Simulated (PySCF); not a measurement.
Constitutional and geometric isomers with formula C3H6O. All species are isolated molecules in the gas phase. One relaxed conformer stands for each flexible species; it need not be the lowest. Strings in code marks are SMILES.

The dipole moment from two functionals at the same geometries (B3LYP-D3(BJ)/def2-TZVP), both in PySCF: PBE-D3(BJ)/def2-TZVP and B3LYP-D3(BJ)/def2-TZVP. B3LYP has the VWN-RPA correlation part, as in Gaussian. 

| species | B3LYP-D3(BJ)/def2-TZVP (D) |
|---|---|
| `CC(C)=O` | 3.00 |
| `C1COC1` | 1.96 |
| `C[C@@H]1CO1` | 1.98 |

Task: What does PBE-D3(BJ)/def2-TZVP give for each?

Result: 
- `CC(C)=O`: 2.86
- `C1COC1`: 1.83
- `C[C@@H]1CO1`: 1.82
Over these rows, drawn at random from the members with no instability flagged (it was tested for open shells, ions and some series alone), PBE minus B3LYP-D3(BJ): mean -0.14 D, from -0.16 D to -0.13 D.
